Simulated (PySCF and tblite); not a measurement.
Results of a calculation; reference values are marked as such.
Stationary points of C₃H₆OS at PBE0-D3(BJ)/def2-SVP, in Å:

Structure A

```
 1 C    -0.697   -0.414   -0.589
 2 C    -0.968    0.303    0.729
 3 S     0.685    0.527    1.459
 4 C     1.466    0.147   -0.182
 5 O     0.461    0.159   -1.136
 6 H    -0.556   -1.498   -0.408
 7 H    -1.512   -0.281   -1.315
 8 H    -1.443    1.282    0.561
 9 H    -1.600   -0.293    1.402
10 H     2.212    0.913   -0.439
11 H     1.957   -0.842   -0.107
```

Structure B

```
 1 C    -0.755   -0.507   -0.582
 2 C    -0.879    0.297    0.706
 3 S     0.721    0.050    1.520
 4 C     1.459    0.151   -0.145
 5 O     0.576   -0.440   -1.047
 6 H    -1.023   -1.563   -0.402
 7 H    -1.427   -0.110   -1.362
 8 H    -1.044    1.369    0.508
 9 H    -1.687   -0.071    1.354
10 H     1.639    1.212   -0.403
11 H     2.420   -0.386   -0.148
```

Level: BHandHLYP/pcSseg-1 + D3(BJ) on PBE0-D3(BJ)/def2-SVP stationary points, with GFN2-xTB thermal terms.

Problem. Which structure is a saddle point, and along which motion?

Solution. B: one imaginary mode (126i cm⁻¹ at GFN2-xTB, mostly on O5, C4, H10), along the inversion of the 5-membered ring (1–2–3–4–5).

Problem. Give their symmetry and energies above the lowest.

Solution. A C1, 0.0 kcal/mol; B C1, 1.8 kcal/mol.

Cost: the run behind this (11 atoms in its input) took 81 s (wall time) on one thread of Arm Neoverse V1, with a peak memory of 0.58 GiB. The host was shared with other jobs, which can slow a run.
